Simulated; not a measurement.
Born–Oppenheimer molecular dynamics of BClH4O (7 atoms, charge 0, multiplicity 1). It starts at the highest image of a converged band. Of that band: Neighbouring images differ by up to 1.3 eV, so the band resolves the path poorly. A vibrational analysis at the climbing image gives one clearly imaginary mode, 1369i cm⁻¹: a first-order saddle point.

The calculation used an electronic-structure code, RKS PBE0-D4/def2-SVP.

```
ensemble                      : NVE (velocity Verlet)
time step                     : 0.5 fs
steps asked                   : 200
starting velocities drawn for : 300 K
seed                          : 10598
```

Frames 5 fs apart, positions in Å, forces in eV/Å.

Velocities at 35 fs (Å/ps):

```
B 0.79 -5.32 5.98
O 1.84 -8.06 2.25
H -24.67 -20.00 15.19
H -2.67 -24.44 -23.24
Cl -0.29 0.66 -1.01
H -4.71 92.11 -6.67
H 4.61 114.24 -49.62
```

```xyz
7
Properties=species:S:1:pos:R:3:forces:R:3 time_fs=35 energy_less_start_eV=-1.288 T=2294
B -0.100 -0.076 0.179 -0.46 0.36 4.93
O -0.103 -0.285 1.610 -0.62 -0.10 -2.76
H -0.988 -0.517 1.972 0.80 0.13 -0.53
H 0.880 0.446 -0.172 0.89 -0.08 -0.88
Cl -1.598 -0.117 -0.658 -0.61 -0.30 -0.76
H 0.287 3.518 -0.215 -0.01 -0.01 0.00
H -0.008 3.962 0.328 0.00 -0.01 -0.01
7
Properties=species:S:1:pos:R:3:forces:R:3 time_fs=40 energy_less_start_eV=-1.563 T=2719
B -0.099 -0.098 0.255 0.65 0.74 0.78
O -0.102 -0.327 1.605 1.71 0.45 -1.99
H -0.937 -0.574 1.951 -1.48 -0.39 0.54
H 0.928 0.296 -0.346 -0.76 -0.59 0.72
Cl -1.601 -0.115 -0.665 -0.12 -0.19 -0.04
H 0.282 3.945 -0.282 -0.35 0.75 0.48
H -0.005 4.566 0.114 0.35 -0.76 -0.48
7
Properties=species:S:1:pos:R:3:forces:R:3 time_fs=45 energy_less_start_eV=-1.383 T=2442
B -0.090 -0.105 0.343 -0.60 0.39 -4.96
O -0.092 -0.368 1.582 -1.69 -1.36 4.37
H -0.991 -0.653 1.951 1.79 0.74 -0.72
H 0.865 0.042 -0.387 0.24 0.21 0.68
Cl -1.605 -0.113 -0.673 0.27 0.02 0.63
H 0.252 4.428 -0.318 0.20 -0.60 -0.17
H 0.024 5.110 -0.132 -0.20 0.60 0.16
7
Properties=species:S:1:pos:R:3:forces:R:3 time_fs=50 energy_less_start_eV=-1.387 T=2448
B -0.094 -0.106 0.342 -1.05 -0.94 -2.35
O -0.089 -0.422 1.605 1.99 0.48 0.67
H -0.926 -0.654 1.915 -2.40 -0.47 1.17
H 0.878 -0.175 -0.304 0.97 0.66 -0.26
Cl -1.608 -0.112 -0.676 0.49 0.28 0.77
H 0.224 4.909 -0.361 -0.04 0.16 0.00
H 0.050 5.655 -0.371 0.04 -0.16 0.00
7
Properties=species:S:1:pos:R:3:forces:R:3 time_fs=55 energy_less_start_eV=-1.324 T=2352
B -0.115 -0.128 0.288 1.62 -2.06 1.37
O -0.082 -0.475 1.647 -2.29 0.53 -1.61
H -1.015 -0.653 1.986 1.72 0.46 -0.52
H 1.041 -0.233 -0.245 -1.43 0.77 0.35
Cl -1.607 -0.109 -0.674 0.38 0.30 0.41
H 0.184 5.420 -0.394 -0.11 0.86 -0.26
H 0.088 6.169 -0.620 0.11 -0.86 0.26
7
Properties=species:S:1:pos:R:3:forces:R:3 time_fs=60 energy_less_start_eV=-1.399 T=2465
B -0.110 -0.192 0.263 -0.77 -1.32 3.79
O -0.091 -0.518 1.662 0.03 0.94 -3.23
H -0.967 -0.591 2.039 -0.53 -0.08 0.17
H 0.970 -0.121 -0.145 0.93 0.35 -0.96
Cl -1.603 -0.104 -0.670 0.33 0.11 0.23
H 0.139 5.993 -0.451 0.01 -0.63 0.40
H 0.131 6.621 -0.845 -0.01 0.63 -0.40
7
Properties=species:S:1:pos:R:3:forces:R:3 time_fs=65 energy_less_start_eV=-1.558 T=2709
B -0.110 -0.283 0.309 0.69 1.02 0.18
O -0.105 -0.548 1.635 -0.08 0.12 -0.62
H -0.960 -0.550 2.084 -0.07 -0.21 -0.21
H 0.981 0.064 -0.200 -0.90 -0.69 0.27
Cl -1.597 -0.099 -0.664 0.35 -0.25 0.39
H 0.096 6.558 -0.509 0.03 0.21 -0.22
H 0.172 7.081 -1.068 -0.03 -0.21 0.22
7
Properties=species:S:1:pos:R:3:forces:R:3 time_fs=70 energy_less_start_eV=-1.282 T=2285
B -0.102 -0.352 0.357 -0.37 2.48 -4.43
O -0.120 -0.577 1.602 -1.10 -0.81 4.57
H -0.981 -0.550 2.099 1.13 -0.32 -0.96
H 0.868 0.105 -0.228 0.12 -0.88 0.31
Cl -1.589 -0.095 -0.655 0.22 -0.47 0.51
H 0.053 7.157 -0.587 0.17 0.37 -0.73
H 0.214 7.507 -1.272 -0.17 -0.37 0.73
7
Properties=species:S:1:pos:R:3:forces:R:3 time_fs=75 energy_less_start_eV=-1.433 T=2519
B -0.107 -0.374 0.328 -1.44 1.16 -0.76
O -0.137 -0.616 1.617 2.34 -0.37 -0.01
H -0.964 -0.618 2.024 -2.34 -0.21 1.02
H 0.837 -0.026 -0.230 1.55 -0.22 -0.50
Cl -1.580 -0.093 -0.643 -0.11 -0.36 0.25
H 0.025 7.777 -0.723 -0.24 -0.15 0.76
H 0.240 7.912 -1.418 0.24 0.15 -0.76
7
Properties=species:S:1:pos:R:3:forces:R:3 time_fs=80 energy_less_start_eV=-1.382 T=2442
B -0.130 -0.370 0.277 2.59 -0.08 1.74
O -0.144 -0.661 1.646 -2.23 0.21 -1.52
H -1.103 -0.730 1.985 2.18 0.17 -0.75
H 1.043 -0.228 -0.291 -1.84 -0.33 0.90
Cl -1.571 -0.095 -0.629 -0.69 0.03 -0.37
H -0.005 8.392 -0.851 0.15 -0.04 -0.41
H 0.268 8.322 -1.571 -0.15 0.04 0.41
7
Properties=species:S:1:pos:R:3:forces:R:3 time_fs=85 energy_less_start_eV=-1.376 T=2430
B -0.109 -0.368 0.264 -0.45 -1.45 3.79
O -0.164 -0.701 1.648 1.72 0.92 -3.33
H -1.054 -0.830 1.891 -1.90 -0.09 0.79
H 0.939 -0.491 -0.200 1.16 0.35 -0.82
Cl -1.567 -0.096 -0.618 -0.52 0.26 -0.43
H -0.022 9.014 -1.022 0.29 -0.28 -0.63
H 0.283 8.725 -1.683 -0.29 0.28 0.63
7
Properties=species:S:1:pos:R:3:forces:R:3 time_fs=90 energy_less_start_eV=-1.462 T=2562
B -0.088 -0.395 0.321 0.39 -1.51 -0.56
O -0.179 -0.733 1.610 -1.24 -0.21 0.62
H -1.119 -0.898 1.879 1.17 0.54 -0.17
H 0.978 -0.680 -0.234 -0.48 0.90 0.16
Cl -1.566 -0.096 -0.609 0.15 0.28 -0.05
H -0.015 9.606 -1.238 -0.33 0.52 0.58
H 0.274 9.157 -1.748 0.33 -0.52 -0.58
```

Of the whole run (100 fs, mean temperature of the second half 2468 K): The conserved energy stayed within 0.38 meV per atom of its start (net change -0.056 meV per atom), so the integration is sound. The kinetic energy rose, since the run started high on the potential surface and went downhill. It ends in pieces (BClH2O + H2), so much of that is their flight and rotation, not heat. A run of 0.1 ps of so small a system gives no equilibrium averages. The orbitals stay closed-shell, which can raise the energy where a bond breaks towards radicals; this wasn't checked here.

Run time: 4.8 min on 1 thread of AMD EPYC 7R43 64-Core Processor (Zen 3) (shared host), peak memory 0.14 GiB.
